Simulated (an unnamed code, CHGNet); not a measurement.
**Volume per atom of 1T (CdI2-type) ZrS₂ at several levels of theory**

No measured value is used here.

| level (code) | value (Å³/atom) |
|---|---|
| CHGNet 0.3.0 (CHGNet) | 26.37 |
| LDA (unnamed code) | 21.09 |
| PBE (unnamed code) | 26.54 |
| PBE-D3(BJ) (unnamed code) | ? |
| PBE-D4 (unnamed code) | 22.36 |
| rVV10 (unnamed code) | 23.07 |
| r²SCAN+rVV10 (unnamed code) | ? |
| HSE06 (unnamed code) | 25.78 |

### Question
What belongs in the gaps?

### Answer

- PBE-D3(BJ) (unnamed code), value (Å³/atom): 21.81
- r²SCAN+rVV10 (unnamed code), value (Å³/atom): 22.84

LDA, PBE, HSE06: the cell comes from a level without a dispersion term, which matters for the spacing of layers, chains or molecules. Cutoffs and k meshes differ between the levels. The unnamed code's density-functional and Hartree–Fock values are scalar-relativistic unless marked +SOC, with PAW data made under PBE.

Machine-learned potentials (CHGNet 0.3.0) are trained on DFT data, which may include these solids.
